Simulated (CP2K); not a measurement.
# MP2/6-31G(d) (spherical functions) run of C5H10 (1-pentene)

What is the energy change on altering one bond length of C5H10 (1-pentene) at MP2/6-31G* (spherical functions)? 

The results are computed with CP2K 2026.2.

## 1. The structure to begin with

The species is C5H10 (15 atoms), meant as a singlet with charge 0. SMILES: `C=CCCC`. The coordinates come from a PBE0-D4/def2-TZVP relaxation. This is one conformer, not always the lowest.

Bond lengths: C1–C2 1.326 Å, C2–C3 1.492 Å, C3–C4 1.529 Å, C4–C5 1.519 Å, C1–H6 1.084 Å, C1–H7 1.086 Å, C2–H8 1.090 Å, C3–H9 1.097 Å, C3–H10 1.095 Å, C4–H11 1.095 Å, C4–H12 1.096 Å, C5–H13 1.094 Å, C5–H14 1.092 Å, C5–H15 1.092 Å. Some angles: C1–C2–C3 125.5°, C2–C3–C4 113.0°, C3–C4–C5 113.2°, C1–C2–H8 118.8°, C3–C2–H8 115.7°, C2–C1–H6 121.7°, C2–C1–H7 121.3°, C2–C3–H9 108.9°, C2–C3–H10 109.6°, C4–C3–H9 108.6°.

## 2. A single-point energy at MP2/6-31G(d) (spherical functions)

Contents of run.inp:

```
&GLOBAL
    PROJECT run
    RUN_TYPE ENERGY
    PRINT_LEVEL MEDIUM
&END

&FORCE_EVAL
    METHOD QUICKSTEP
    &DFT
        BASIS_SET_FILE_NAME ./6_31gs.basis
        POTENTIAL_FILE_NAME POTENTIAL
        CHARGE 0
        MULTIPLICITY 1
        &QS
            METHOD GAPW
            EPS_DEFAULT 1.0E-10
        &END
        &MGRID
            CUTOFF 280
            REL_CUTOFF 50
            NGRIDS 4
        &END
        &POISSON
            PERIODIC NONE
            POISSON_SOLVER MULTIPOLE
        &END
        &SCF
            SCF_GUESS ATOMIC
            EPS_SCF 1.0E-07
            MAX_SCF 150
            ADDED_MOS 5
            &DIAGONALIZATION
                ALGORITHM STANDARD
            &END
            &MIXING
                METHOD DIRECT_P_MIXING
                ALPHA 0.4
            &END
        &END
        &XC
            &XC_FUNCTIONAL NONE
            &END
            &HF
                FRACTION 1
                &SCREENING
                    EPS_SCHWARZ 1.0E-10
                    SCREEN_ON_INITIAL_P F
                &END
                &INTERACTION_POTENTIAL
                    POTENTIAL_TYPE COULOMB
                &END
                &MEMORY
                    MAX_MEMORY 1050
                &END
            &END
            &WF_CORRELATION
                &MP2
                    METHOD DIRECT_CANONICAL
                &END
                MEMORY 900
            &END
        &END
        &PRINT
            &MOMENTS
                PERIODIC F
                REFERENCE COM
                MAX_MOMENT 1
            &END
            &MO ON
                ENERGIES T
                OCCUPATION_NUMBERS T
                NDIGITS 6
                &EACH
                    QS_SCF 0
                &END
                ADD_LAST NUMERIC
            &END
            &LOWDIN ON
            &END
            &HIRSHFELD OFF
            &END
        &END
    &END
    &SUBSYS
        &CELL
            ABC [angstrom] 10.2 11.3 11.8
            PERIODIC NONE
        &END
        &COORD
            UNIT bohr
            C     -0.8802344     2.8249516     3.1016075
            C     -0.2016338     0.4714867     2.5768305
            C      1.7636814    -0.2855376     0.7022222
            C      0.7233872    -1.9587011    -1.4120034
            C     -1.1653941    -0.6067911    -3.0970721
            H     -2.3287095     3.2439039     4.4879106
            H      0.0007559     4.4234709     2.1633585
            H     -1.1436623    -1.0752542     3.5577874
            H      3.2662026    -1.3197847     1.6862026
            H      2.6357900     1.4070901    -0.1101710
            H      2.3052769    -2.6509078    -2.5509413
            H     -0.1596819    -3.6346992    -0.5742878
            H     -0.2980098     1.0314125    -4.0120775
            H     -2.7820548     0.0776677    -2.0108576
            H     -1.8753642    -1.8538213    -4.5808851
        &END
        &TOPOLOGY
            &CENTER_COORDINATES
            &END
        &END
        &KIND C
            BASIS_SET 6-31Gs
            POTENTIAL ALL
            LEBEDEV_GRID 194
            RADIAL_GRID 100
        &END
        &KIND H
            BASIS_SET 6-31Gs
            POTENTIAL ALL
            LEBEDEV_GRID 194
            RADIAL_GRID 100
        &END
    &END
&END
```

The run is started by

```sh
OMP_NUM_THREADS=1 cp2k.psmp -i run.inp > run.out 2>&1
```

What it wrote:

```text
CP2K| version string:                                       CP2K version 2026.2
[...]
 GLOBAL| Method name                                                        CP2K
[...]
 GLOBAL| Run type                                                         ENERGY
[...]
 DFT| Spin restricted Kohn-Sham (RKS) calculation                            RKS
 DFT| Multiplicity                                                             1
[...]
 DFT| Charge                                                                   0
[...]
 QS| Method:                                                                GAPW
[...]
 QS| Density cutoff [a.u.]:                                                140.0
[...]
 QS| Relative density cutoff [a.u.]:                                        25.0
[...]
                             - Atoms:                                         15
[...]
                             - Spherical basis functions:                     90
[...]
 Number of electrons:                                                         40
[...]
     1 P_Mix/Diag. 0.40E+00    3.5     0.47896157      -197.0383403693 -1.97E+02
[...]
    15 DIIS/Diag.  0.14E-06    0.5     0.00000008      -195.1368189986 -5.40E-13
  *** SCF run converged in    15 steps ***
[...]
  Overlap energy of the core charge distribution:               0.00001411302837
  Self energy of the core charge distribution:               -159.66847268394997
  Core Hamiltonian energy:                                    -31.63856343475832
  Hartree energy:                                              65.05323318737447
  Exchange-correlation energy:                                  0.00000000000000
  Hartree-Fock Exchange energy:                               -29.51504500948904
[...]
                     Mulliken Population Analysis
 #  Atom  Element  Kind  Atomic population                           Net charge
       1     C        1          6.407014                             -0.407014
       2     C        1          6.113443                             -0.113443
       3     C        1          6.353752                             -0.353752
       4     C        1          6.313986                             -0.313986
       5     C        1          6.488863                             -0.488863
       6     H        2          0.823845                              0.176155
       7     H        2          0.828199                              0.171801
       8     H        2          0.823160                              0.176840
       9     H        2          0.827614                              0.172386
      10     H        2          0.832266                              0.167734
      11     H        2          0.837026                              0.162974
      12     H        2          0.843882                              0.156118
[...]
  Dipole moment [Debye]
    X=  0.1233801E+00 Y= -0.2584722E+00 Z= -0.9401220E-01  Total=      0.3014446
[...]
 ENERGY| Total FORCE_EVAL ( QS ) energy [hartree]           -195.790607209002701
[...]
```

It took 18 s on 1 thread of Arm Neoverse V1, shared host; peak memory 0.69 GiB.

## 3. The distorted shape at the same level

Contents of mol.inp:

```
&GLOBAL
    PROJECT_NAME mol
    RUN_TYPE ENERGY
    PRINT_LEVEL MEDIUM
&END GLOBAL
&FORCE_EVAL
    METHOD Quickstep
    &DFT
        BASIS_SET_FILE_NAME ./6_31gs.basis
        POTENTIAL_FILE_NAME POTENTIAL
        &QS
            METHOD GAPW
            EPS_DEFAULT 1.0E-10
        &END QS
        &MGRID
            CUTOFF 280
            REL_CUTOFF 50
            NGRIDS 4
        &END MGRID
        &POISSON
            PERIODIC NONE
            POISSON_SOLVER MULTIPOLE
        &END POISSON
        &SCF
            SCF_GUESS ATOMIC
            EPS_SCF 1.0E-07
            MAX_SCF 80
            ADDED_MOS 3
            &DIAGONALIZATION
                ALGORITHM STANDARD
            &END DIAGONALIZATION
            &MIXING
                METHOD DIRECT_P_MIXING
                ALPHA 0.4
            &END MIXING
        &END SCF
        &XC
            &XC_FUNCTIONAL NONE
            &END XC_FUNCTIONAL
            # exact exchange
            &HF
                FRACTION 1
                &SCREENING
                    EPS_SCHWARZ 1.0E-10
                &END SCREENING
                &MEMORY
                    MAX_MEMORY 1050
                &END MEMORY
            &END HF
            &WF_CORRELATION
                &MP2
                    METHOD DIRECT_CANONICAL
                &END MP2
                MEMORY 900
            &END WF_CORRELATION
        &END XC
        # extra output
        &PRINT
            &MOMENTS
                PERIODIC F
                REFERENCE COM
                MAX_MOMENT 1
            &END MOMENTS
            &MO ON
                ENERGIES T
                OCCUPATION_NUMBERS T
                NDIGITS 6
                &EACH
                    QS_SCF 0
                &END EACH
                ADD_LAST NUMERIC
            &END MO
            &LOWDIN ON
            &END LOWDIN
            &HIRSHFELD OFF
            &END HIRSHFELD
            &MO_MOLDEN ON
                NDIGITS 8
            &END MO_MOLDEN
        &END PRINT
    &END DFT
    # structure
    &SUBSYS
        &CELL
            ABC 10.2 11.5 11.8
            PERIODIC NONE
        &END CELL
        &COORD
            C     -0.519669     1.681723     1.682958
            C     -0.106700     0.249500     1.363600
            C      0.933300    -0.151100     0.371600
            C      0.382800    -1.036500    -0.747200
            C     -0.616700    -0.321100    -1.638900
            H     -1.286169     1.903423     2.416558
            H     -0.053469     2.527623     1.186458
            H     -0.605200    -0.569000     1.882700
            H      1.728400    -0.698400     0.892300
            H      1.394800     0.744600    -0.058300
            H      1.219900    -1.402800    -1.349900
            H     -0.084500    -1.923400    -0.303900
            H     -0.157700     0.545800    -2.123100
            H     -1.472200     0.041100    -1.064100
            H     -0.992400    -0.981000    -2.424100
        &END COORD
        &TOPOLOGY
            &CENTER_COORDINATES
            &END CENTER_COORDINATES
        &END TOPOLOGY
        &KIND C
            BASIS_SET 6-31Gs
            POTENTIAL ALL
            LEBEDEV_GRID 194
            RADIAL_GRID 100
        &END KIND
        &KIND H
            BASIS_SET 6-31Gs
            POTENTIAL ALL
            LEBEDEV_GRID 194
            RADIAL_GRID 100
        &END KIND
    &END SUBSYS
&END FORCE_EVAL
```

The run is started by

```sh
OMP_NUM_THREADS=1 cp2k.psmp -i mol.inp > mol.out 2>&1
```

What it wrote, shortened:

```text
CP2K| version string:                                       CP2K version 2026.2
[...]
 GLOBAL| Method name                                                        CP2K
[...]
 GLOBAL| Run type                                                         ENERGY
[...]
 DFT| Spin restricted Kohn-Sham (RKS) calculation                            RKS
 DFT| Multiplicity                                                             1
[...]
 DFT| Charge                                                                   0
[...]
 QS| Method:                                                                GAPW
[...]
 QS| Density cutoff [a.u.]:                                                140.0
[...]
 QS| Relative density cutoff [a.u.]:                                        25.0
[...]
                             - Atoms:                                         15
[...]
                             - Spherical basis functions:                     90
[...]
 Number of electrons:                                                         40
[...]
     1 P_Mix/Diag. 0.40E+00    3.4     0.44588239      -196.6619156604 -1.97E+02
[...]
    16 DIIS/Diag.  0.96E-07    0.6     0.00000007      -195.0977775431 -2.27E-13
  *** SCF run converged in    16 steps ***
[...]
  Overlap energy of the core charge distribution:               0.00000868794354
  Self energy of the core charge distribution:               -159.66847268394997
  Core Hamiltonian energy:                                    -31.99371702237711
  Hartree energy:                                              65.39962434538863
  Exchange-correlation energy:                                  0.00000000000000
  Hartree-Fock Exchange energy:                               -29.38313681170034
[...]
                     Mulliken Population Analysis
 #  Atom  Element  Kind  Atomic population                           Net charge
       1     C        1          6.412259                             -0.412259
       2     C        1          6.153168                             -0.153168
       3     C        1          6.346799                             -0.346799
       4     C        1          6.314828                             -0.314828
[...]
  Dipole moment [Debye]
    X=  0.1936419E+00 Y= -0.3660652E+00 Z= -0.1727113E+00  Total=      0.4486982
[...]
 ENERGY| Total FORCE_EVAL ( QS ) energy [hartree]           -195.763238765594025
[...]
```

It took 19 s on 1 thread of Arm Neoverse V1, shared host; peak memory 0.69 GiB.

## 4. Summary of results

At MP2/6-31G* (spherical functions):

```
                                                                quantity          value
                                               first shape: total energy  -195.79061 Eh
    first shape: dipole moment (of the density that the program reports)         0.30 D
                        first shape: HOMO energy (Hartree–Fock orbitals)       -9.64 eV
                        first shape: LUMO energy (Hartree–Fock orbitals)        5.05 eV
                      first shape: HOMO–LUMO gap (Hartree–Fock orbitals)       14.69 eV
                                         first shape: correlation energy     -653.8 mEh
                                           distorted shape: total energy  -195.76324 Eh
distorted shape: dipole moment (of the density that the program reports)         0.45 D
                    distorted shape: HOMO energy (Hartree–Fock orbitals)       -8.57 eV
                    distorted shape: LUMO energy (Hartree–Fock orbitals)        3.90 eV
                  distorted shape: HOMO–LUMO gap (Hartree–Fock orbitals)       12.47 eV
                                     distorted shape: correlation energy     -665.5 mEh
       energy change with the C1–C2 bond stretched from 1.326 to 1.524 Å       0.745 eV
```

In words: With the C1–C2 bond stretched from 1.326 to 1.524 Å the energy rises by 0.74 eV (17.2 kcal/mol). The first shape isn't relaxed at this level, so the change isn't measured from a minimum.
